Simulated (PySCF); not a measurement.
# Gas-phase basicity (−ΔG): calculation against experiment

Level of theory: M06-2X/def2-TZVP single points in PySCF, grid level 3; every species was optimised with PBE0-D3(BJ)/def2-SVP. Zero-point and thermal terms (298.15 K, 1 bar) come from unscaled PBE0-D3(BJ)/def2-SVP harmonic frequencies, with soft modes damped to free rotors in the entropy.

```tsv
molecule	computed / kJ/mol	measured / kJ/mol	difference
nitrogen molecule, N#N (N2)	451	464	-13
water, O (H2O)	662	660	2
propylene, C=CC (C3H6)	720	723	-3
phosphine, P (PH3)	744	751	-7
1-propanethiol, CCCS (C3H8S)	761	764	-2
methylamine, CN (CH5N)	859	864	-6
```

Measured values: NIST Chemistry WebBook, evaluated or the median of agreeing entries. Evaluated proton affinities, basicities and acidities carry uncertainties of about 8 kJ/mol, some more. Mean signed difference -5.0 kJ/mol, mean absolute 5.7 kJ/mol, over these rows.

**Question.** What do calculation and experiment give for `NN` (H4N2)?

**Answer.** Computed 828 kJ/mol, measured 822 kJ/mol.

Differences come from unrounded values, so a last digit can differ from that of the printed terms.

Run times: 7 timed runs behind this (inputs of 2 to 12 atoms) needed 5.7 s to 7 min of wall time each (median 35 s), on one thread of various Arm Neoverse and Intel Xeon processors. The hosts were shared, so the times are rough.
